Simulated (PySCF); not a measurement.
```xyz
5

Si     0.0000     0.0000     0.0000
H      0.2196     1.2949    -0.6766
H     -0.7616    -0.8986    -0.8917
H      1.3042    -0.6150     0.3218
H     -0.7623     0.2187     1.2465
```

Charge 0, multiplicity 1.

Q: Give the Mulliken and meta-Löwdin atomic charges from TPSSh-D3(BJ)/def2-TZVP // CAM-B3LYP-D3(BJ)/def2-TZVP (PySCF).

A: 
```tsv
atom	Mulliken (e)	meta-Löwdin (e)
Si1	0.10	0.37
H2	-0.03	-0.09
H3	-0.03	-0.09
H4	-0.03	-0.09
H5	-0.03	-0.09
```
